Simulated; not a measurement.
Input file:

```yaml
crystal:
  periodic: [false, false, false]
  atoms:
    - {symbol: Ge, position_ang: [0.050000, 0.000000, -1.596582]}
    - {symbol: C, position_ang: [0.000000, 0.000000, -1.596582]}
    - {symbol: H, position_ang: [0.000000, 1.293054, 1.050973]}
    - {symbol: H, position_ang: [0.000000, -1.293054, 1.050973]}
basis:
  gaussian: {orbitals: STO-3G}
correlation: {active_space: {ras: {orbitals: [5, 0, 5], electrons: 10, max_holes: 2, max_particles: 2}, fixed_orbitals: true}}
accuracy: high
scf: {lower_state_search: full}
```

```sh
$ dft run in.yaml --threads 1 --pin off --events-out ev --progress --plain --max-ram 2393MiB
```

(1) How does this run end?

Results:

(1) Converged. The input was made wrong on purpose (atoms on top of each other), so the run isn't a sound calculation of what was asked.
```
345 factors; integrals over basis functions are off by at most 2.7e-9 eV
mean field evaluation 1: about -18416.4020 eV, gradient 2.2e2 eV
mean field evaluation 2: about -18416.4679 eV, gradient 2.2e2 eV
mean field evaluation 4: about -18447.9059 eV, gradient 2.0e1 eV
mean field evaluation 8: about -18451.3460 eV, gradient 6.1e-2 eV
mean field evaluation 16: about -18449.0646 eV, gradient 8.7e0 eV
mean field -18451.34601289 eV, -678.0744592023 hartree, gradient 7.0e-9 eV, S^2 0.000000; 2 other end points of the search recorded, 0 dependent functions left out
reference -18451.34601289 eV, -678.0744592023 hartree; 20, 20 occupied and 5, 5 virtual orbitals, 345 factors
state -18453.52828251 eV, -678.1546561314 hartree
Total energy: -18453.52828251 eV, -678.1546561314 hartree
```

Timing: the calculation behind this (4 atoms in its input) needed 0.21 s on one thread of Intel Xeon Platinum 8488C. The host was shared, and the program was a development build.
